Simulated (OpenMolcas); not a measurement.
# SiH2F (SMILES F[SiH2]) at 3 levels

Wanted: a comparison of 3 runs (UHF/STO-3G, UM06-2X/STO-3G, ROMP2/STO-3G) of SiH2F. 

The results are computed with OpenMolcas 26.06.

**1. The structure to begin with**

The species is SiH2F (4 atoms), meant as a doublet with charge 0. As SMILES, `F[SiH2]`. Geometry: relaxed at GFN2-xTB.

Bond lengths: F1–Si2 1.621 Å, Si2–H3 1.448 Å, Si2–H4 1.448 Å. Angles: F1–Si2–H3 104.7°, F1–Si2–H4 104.7°, H3–Si2–H4 120.2°.

**2. The energy at UHF/STO-3G (run 1)**

run.input reads:

```
* FH2Si Hartree-Fock

&gateway
  baslib = $CurrDir
  coord
  4
  angstrom
  F        1.205590       0.647540      -0.425510
  Si      -0.122150      -0.264920      -0.246870
  H       -1.219930       0.678520      -0.261640
  H        0.136490      -1.061140       0.934020
  basis = STO-3G
  group = NoSym

&seward

&scf
  uhf
  spin = 2
  thresholds = 1e-10 1e-07 1e-07 1e-05
  prorbitals = 1 1
```

The basis set STO-3G is read from a file made from the Basis Set Exchange's data (not shown).

The run is started by

```console
export MOLCAS_MEM=1860
pymolcas run.input > run.log
```

Log:

```text
--- Start Module: gateway ---
[...]
--- Stop Module: gateway /rc=_RC_ALL_IS_WELL_ ---
--- Start Module: seward ---
[...]
      Basis functions           16
--- Stop Module: seward /rc=_RC_ALL_IS_WELL_ ---
--- Start Module: scf ---
[...]
       Convergence after  14 Iterations
[...]
::    Total SCF energy                               -384.7500532913
[...]
      Total spin, S                                     0.5008210485
[...]
      Total electronic charge=   25.000000
      Total            charge=   -0.000000
[...]
      Dipole Moment (debye):
      Origin of the operator (angstrom)=    0.3755    0.0920   -0.2922
                   X= -1.0968E+00               Y= -1.0387E+00               Z= -2.6700E-01           Total=  1.5340E+00
      Quadrupole Moment (debye*angstrom):
[...]
--- Stop Module: scf /rc=_RC_ALL_IS_WELL_ ---
[...]
```

It took 1.6 s on 1 thread of Arm Neoverse V2, shared host; peak memory 0.37 GiB.

**3. The energy at UM06-2X/STO-3G (run 2)**

run.inp reads:

```
&GATEWAY
BasLib=$CurrDir
Coord
4
angstrom
F        1.205590       0.647540      -0.425510
Si      -0.122150      -0.264920      -0.246870
H       -1.219930       0.678520      -0.261640
H        0.136490      -1.061140       0.934020
Basis=STO-3G
Group=NoSym
&SEWARD
GridInput
Grid=UltraFine
End of Grid
&SCF
UHF
Spin=2
KSDFT=M062X
Thresholds=1e-10 1e-07 1e-07 1e-05
PrOrbitals=1 1
```

The basis set STO-3G is read from a file made from the Basis Set Exchange's data (not shown).

The run is started by

```console
export MOLCAS_MEM=1860
pymolcas run.inp > run.log
```

Log:

```text
--- Start Module: gateway ---
[...]
--- Stop Module: gateway /rc=_RC_ALL_IS_WELL_ ---
--- Start Module: seward ---
[...]
      Basis functions           16
--- Stop Module: seward /rc=_RC_ALL_IS_WELL_ ---
--- Start Module: scf ---
[...]
       Convergence after  14 Iterations
[...]
::    Total KS-DFT energy                            -385.6672290144
[...]
      Total spin, S                                     0.5004613994
[...]
      Total electronic charge=   25.000000
      Total            charge=   -0.000000
[...]
      Dipole Moment (debye):
      Origin of the operator (angstrom)=    0.3755    0.0920   -0.2922
                   X= -6.5923E-01               Y= -6.3548E-01               Z= -1.7671E-01           Total=  9.3255E-01
      Quadrupole Moment (debye*angstrom):
[...]
--- Stop Module: scf /rc=_RC_ALL_IS_WELL_ ---
[...]
```

It took 6 s on 1 thread of Arm Neoverse V2, shared host; peak memory 0.37 GiB.

**4. A single-point energy at ROMP2/STO-3G (run 3)**

run.inp reads:

```
* FH2Si ROMP2

&GATEWAY
  BasLib
  $CurrDir
  Coord
  4
  angstrom
  F        1.205590       0.647540      -0.425510
  Si      -0.122150      -0.264920      -0.246870
  H       -1.219930       0.678520      -0.261640
  H        0.136490      -1.061140       0.934020
  Basis
  STO-3G
  Group
  NoSym

&SEWARD

&SCF
  UHF
  Spin
  2
  Thresholds
  1e-10 1e-07 1e-07 1e-05
  PrOrbitals
  1 1

&RASSCF
  FileOrb
  $Project.UnaOrb
  Spin
  2
  Nactel
  1 0 0
  Inactive
  12
  Ras2
  1
  OutOrbitals
  Canonical
  OrbListing
  Nothing

&CASPT2
  IPEA
  0.0
  Frozen
  6
```

The basis set STO-3G is read from a file made from the Basis Set Exchange's data (not shown).

The run is started by

```console
export MOLCAS_MEM=1860
pymolcas run.inp > run.log
```

Log:

```text
--- Start Module: gateway ---
[...]
--- Stop Module: gateway /rc=_RC_ALL_IS_WELL_ ---
[...]
      Basis functions           16
[...]
       Convergence after  14 Iterations
[...]
::    Total SCF energy                               -384.7500532913
[...]
      Total spin, S                                     0.5008210485
[...]
--- Start Module: rasscf ---
[...]
      Number of active orbitals                  1
[...]
      Spin quantum number                      0.5
[...]
      Active orbitals                            1
[...]
      Number of CSFs                             1
[...]
      Number of root(s) required                 1
[...]
      Convergence after  7 iterations
[...]
      printout of CI-coefficients larger than  0.05 for root  1
      energy=    -384.749724
      conf/sym  1     Coeff  Weight
             1  u   1.00000 1.00000
      Natural orbitals and occupation numbers for root  1
      sym 1:   1.000000
      ************************************************************************************************************************
      *                                                    Final results                                                     *
[...]
::    RASSCF root number  1 Total energy:   -384.74972363
[...]
      Total electronic charge=   25.000000
      Total            charge=   -0.000000
[...]
      Dipole Moment (debye):
      Origin of the operator (angstrom)=    0.3755    0.0920   -0.2922
                   X= -1.1011E+00               Y= -1.0425E+00               Z= -2.6768E-01           Total=  1.5398E+00
      Quadrupole Moment (debye*angstrom):
[...]
--- Stop Module: rasscf /rc=_RC_ALL_IS_WELL_ ---
--- Start Module: caspt2 ---
[...]
 ###    WARNING: User changed nr of frozen orbitals.                         ###
 ###############################################################################
[...]
      E2 (Variational):          -0.0477409430
      Total energy:            -384.7974645745
[...]
      Reference weight:           0.97548
[...]
::    CASPT2 Root  1     Total energy:   -384.79746457
[...]
--- Stop Module: caspt2 /rc=_RC_ALL_IS_WELL_ ---
[...]
```

Wall time 2.2 s (1 thread of Arm Neoverse V2, shared host); peak memory 0.37 GiB.

**5. All runs side by side**

```csv
run,level,integration grid,frozen core orbitals,energy (Eh),dipole moment (D),HOMO energy (eV),LUMO energy (eV),wall time
1,UHF/STO-3G,–,–,-384.750053,1.53,-6.36,6.27,1.6 s
2,UM06-2X/STO-3G,UltraFine,–,-385.667229,0.93,-3.79,2.85,6 s
3,ROMP2/STO-3G,–,6,-384.797465,–,–,–,2.2 s
```

**6. Summary of results**

| quantity | value |
| --- | --- |
| run 3: total energy | -384.79746 Eh |

In words: In runs 1, 2, 3 the basis is minimal, so dipoles, gaps and forces are rough. All runs together took 9.8 s, the longest 6 s.
